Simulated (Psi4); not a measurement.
**BP86/aug-cc-pVDZ (sweep point 8) run of CHClF2 (difluorochloromethane)**

Aim: the vertical ionisation energy of CHClF2 (difluorochloromethane) at BP86/aug-cc-pVDZ (sweep point 8), from 2 runs. Input form: a Python script.

The results are computed with Psi4 1.11.

4 further runs of the same task are left out: 4 set aside as unsound or not needed.

### 1 Starting point

The species is CHClF2 (5 atoms), meant as a singlet with charge 0. As SMILES, `FC(F)Cl`. Geometry: relaxed at PBE0-D4/def2-TZVP.

Bond lengths: F1–C2 1.334 Å, C2–F3 1.334 Å, C2–Cl4 1.763 Å, C2–H5 1.090 Å. Angles: F1–C2–F3 108.3°, F1–C2–Cl4 109.7°, F3–C2–Cl4 109.7°, F1–C2–H5 110.0°, F3–C2–H5 110.0°, Cl4–C2–H5 109.0°.

### 2 The energy at BP86/aug-cc-pVDZ (sweep point 8)

Input file run.py:

```python
import psi4

psi4.set_memory(1600000000)
psi4.set_num_threads(1)
psi4.core.set_output_file('psi4.out', False)

geom = psi4.geometry("""
0 1
F      0.038900    -0.568100     1.222300
C      0.109400     0.023600     0.028300
F      0.844200    -0.745900    -0.776900
Cl    -1.511000     0.208900    -0.640800
H      0.568600     1.007800     0.125800
symmetry c1
""")

psi4.set_options({
    'basis': 'aug-cc-pVDZ',
    'puream': True,
    'scf_type': 'pk',
    'dft_radial_points': 250,
    'dft_spherical_points': 1202,
})

e_tot = psi4.energy("bp86", molecule=geom)
print(f'bp86 energy: {e_tot:.10f} Eh')
for k, v in sorted(psi4.core.scalar_variables().items()):
    print(f'{k:45s} {v:18.10f}')
```

Launch:

```
$ python run.py
```

psi4.out, cut to the lines that bear on the results:

```text
[...]
  Running in c1 symmetry.
[...]
  Nuclear repulsion =  168.406744960820134
[...]
  Multiplicity = 1
[...]
  Nalpha       = 21
  Nbeta        = 21
[...]
    Number of basis functions: 105
[...]
   @RKS iter   1:  -698.58864965780890   -3.30494e-02   4.08286e-03 ADIIS/DIIS
[...]
   @RKS iter   8:  -698.66774188018053   -4.69491e-08   6.76953e-07 DIIS
[...]
    Orbital Energies [Eh]
    ---------------------
    Doubly Occupied:
       1A   -100.764288     2A    -24.358200     3A    -24.358162
       4A    -10.139077     5A     -9.213527     6A     -7.037881
       7A     -7.026523     8A     -7.026381     9A     -1.212128
      10A     -1.149573    11A     -0.814830    12A     -0.647563
      13A     -0.543578    14A     -0.541011    15A     -0.503331
      16A     -0.406103    17A     -0.402680    18A     -0.384325
      19A     -0.341961    20A     -0.304122    21A     -0.303611
[...]
  @RKS Final Energy:  -698.66774188018053
   => Energetics <=
    Nuclear Repulsion Energy =            168.4067449608201343
    One-Electron Energy =               -1300.0458010869037935
    Two-Electron Energy =                 487.9443526639000197
    DFT Exchange-Correlation Energy =     -54.9730384179968539
    Empirical Dispersion Energy =           0.0000000000000000
    VV10 Nonlocal Energy =                  0.0000000000000000
    Total Energy =                       -698.6677418801805288
[...]
 Multipole Moments:
 ------------------------------------------------------------------------------------
     Multipole            Electronic (a.u.)      Nuclear  (a.u.)        Total (a.u.)
 ------------------------------------------------------------------------------------
 L = 1.  Multiply by 2.5417464519 to convert [e a0] to [Debye]
 Dipole X            :         -0.1145792            0.3419783            0.2273991
 Dipole Y            :         -1.1591795            1.6382840            0.4791045
 Dipole Z            :          0.0567571           -0.0079884            0.0487687
 Magnitude           :                                                    0.5325691
[...]
```

On the terminal:

```text
bp86 energy: -698.6677418802 Eh
CURRENT ENERGY                                   -698.6677418802
CURRENT REFERENCE ENERGY                         -698.6677418802
DD SOLVATION ENERGY                                 0.0000000000
DFT FUNCTIONAL TOTAL ENERGY                      -698.6677418802
DFT TOTAL ENERGY                                 -698.6677418802
DFT VV10 ENERGY                                     0.0000000000
DFT XC ENERGY                                     -54.9730384180
GRID ELECTRONS ALPHA                               20.9999999933
GRID ELECTRONS BETA                                20.9999999933
GRID ELECTRONS TOTAL                               41.9999999867
NUCLEAR REPULSION ENERGY                          168.4067449608
ONE-ELECTRON ENERGY                             -1300.0458010869
PCM POLARIZATION ENERGY                             0.0000000000
PE ENERGY                                           0.0000000000
SCF ITERATION ENERGY                             -698.6677418802
SCF ITERATIONS                                      8.0000000000
SCF TOTAL ENERGY                                 -698.6677418802
TWO-ELECTRON ENERGY                               487.9443526639
XC GRID RADIAL POINTS                             250.0000000000
XC GRID SPHERICAL POINTS                         1202.0000000000
XC GRID TOTAL POINTS                          1439467.0000000000
```

Wall time 34 s (1 thread of AMD EPYC 9R45 (Zen 5), shared host); peak memory 0.89 GiB.

### 3 The doublet cation

Input file calc.py:

```python
import psi4

psi4.set_memory(1600000000)
psi4.set_num_threads(1)
psi4.core.set_output_file('run.log', False)

mol = psi4.geometry("""
1 2
F      0.038900    -0.568100     1.222300
C      0.109400     0.023600     0.028300
F      0.844200    -0.745900    -0.776900
Cl    -1.511000     0.208900    -0.640800
H      0.568600     1.007800     0.125800
symmetry c1
""")

psi4.set_options({
    'basis': 'aug-cc-pVDZ',
    'reference': 'uks',
    'puream': True,
    'scf_type': 'pk',
    'dft_radial_points': 250,
    'dft_spherical_points': 1202,
    'maxiter': 150,
})

result, w = psi4.energy("bp86", molecule=mol, return_wfn=True)
print(f'total energy {result:.8f} hartree = {result * 27.211386:.5f} eV')
for k, v in sorted(psi4.core.scalar_variables().items()):
    print(f'{k:45s} {v:18.10f}')
```

Launch:

```
$ python calc.py
```

run.log, cut to the lines that bear on the results:

```text
[...]
  Running in c1 symmetry.
[...]
  Nuclear repulsion =  168.406744960820134
[...]
  Multiplicity = 2
[...]
  Nalpha       = 21
  Nbeta        = 20
[...]
    Number of basis functions: 105
[...]
   @UKS iter   1:  -698.10631733635785    4.49283e-01   4.34437e-03 ADIIS/DIIS
[...]
   @UKS iter  16:  -698.21750572660494   -7.10770e-09   3.28659e-07 DIIS
[...]
   @S^2 Observed:                7.517022601E-01
[...]
    Orbital Energies [Eh]
    ---------------------
    Alpha Occupied:
       1A   -101.119615     2A    -24.620093     3A    -24.620064
       4A    -10.419058     5A     -9.564250     6A     -7.391646
       7A     -7.382747     8A     -7.372344     9A     -1.470159
      10A     -1.405683    11A     -1.139010    12A     -0.925088
      13A     -0.812459    14A     -0.794732    15A     -0.785557
      16A     -0.668267    17A     -0.662689    18A     -0.637855
      19A     -0.634889    20A     -0.615583    21A     -0.601114
    Alpha Virtual:
      22A     -0.315965    23A     -0.216374    24A     -0.200796
      25A     -0.181677    26A     -0.150095    27A     -0.107336
[...]
  @UKS Final Energy:  -698.21750572660494
   => Energetics <=
    Nuclear Repulsion Energy =            168.4067449608201343
    One-Electron Energy =               -1287.8519805225137134
    Two-Electron Energy =                 475.8225305808982739
    DFT Exchange-Correlation Energy =     -54.5948007458096569
    Empirical Dispersion Energy =           0.0000000000000000
    VV10 Nonlocal Energy =                  0.0000000000000000
    Total Energy =                       -698.2175057266049407
[...]
 Multipole Moments:
 ------------------------------------------------------------------------------------
     Multipole            Electronic (a.u.)      Nuclear  (a.u.)        Total (a.u.)
 ------------------------------------------------------------------------------------
 L = 1.  Multiply by 2.5417464519 to convert [e a0] to [Debye]
 Dipole X            :         -0.7276199            0.3419783           -0.3856417
 Dipole Y            :         -0.6873341            1.6382840            0.9509499
 Dipole Z            :         -0.2320673           -0.0079884           -0.2400557
 Magnitude           :                                                    1.0538747
[...]
```

The script printed:

```text
total energy -698.21750573 hartree = -18999.46606 eV
CURRENT ENERGY                                   -698.2175057266
CURRENT REFERENCE ENERGY                         -698.2175057266
DD SOLVATION ENERGY                                 0.0000000000
DFT FUNCTIONAL TOTAL ENERGY                      -698.2175057266
DFT TOTAL ENERGY                                 -698.2175057266
DFT VV10 ENERGY                                     0.0000000000
DFT XC ENERGY                                     -54.5948007458
GRID ELECTRONS ALPHA                               20.9999999933
GRID ELECTRONS BETA                                19.9999999933
GRID ELECTRONS TOTAL                               40.9999999866
NUCLEAR REPULSION ENERGY                          168.4067449608
ONE-ELECTRON ENERGY                             -1287.8519805225
PCM POLARIZATION ENERGY                             0.0000000000
PE ENERGY                                           0.0000000000
SCF ITERATION ENERGY                             -698.2175057266
SCF ITERATIONS                                     16.0000000000
SCF TOTAL ENERGY                                 -698.2175057266
TWO-ELECTRON ENERGY                               475.8225305809
XC GRID RADIAL POINTS                             250.0000000000
XC GRID SPHERICAL POINTS                         1202.0000000000
XC GRID TOTAL POINTS                          1439467.0000000000
```

Wall time 92 s (1 thread of AMD EPYC 9R45 (Zen 5), shared host); peak memory 0.89 GiB.

### 4 Outcome

At BP86/aug-cc-pVDZ (sweep point 8):

| quantity | value |
| --- | --- |
| singlet CHClF2: total energy | -698.66774 Eh |
| singlet CHClF2: dipole moment | 1.35 D |
| singlet CHClF2: HOMO energy | -8.26 eV |
| singlet CHClF2: LUMO energy | -0.94 eV |
| singlet CHClF2: HOMO–LUMO gap | 7.32 eV |
| doublet cation: total energy | -698.21751 Eh |
| doublet cation: HOMO energy (highest over α and β) | -16.12 eV |
| doublet cation: LUMO energy (lowest over α and β) | -16.08 eV |
| doublet cation: ⟨S²⟩ | 0.752 |
| vertical ionisation energy (to the doublet cation) | 12.252 eV |

What this shows: The vertical ionisation energy comes to 12.25 eV (283 kcal/mol). −ε(HOMO) before ionisation, 8.26 eV, is 3.99 eV below this ionisation energy.
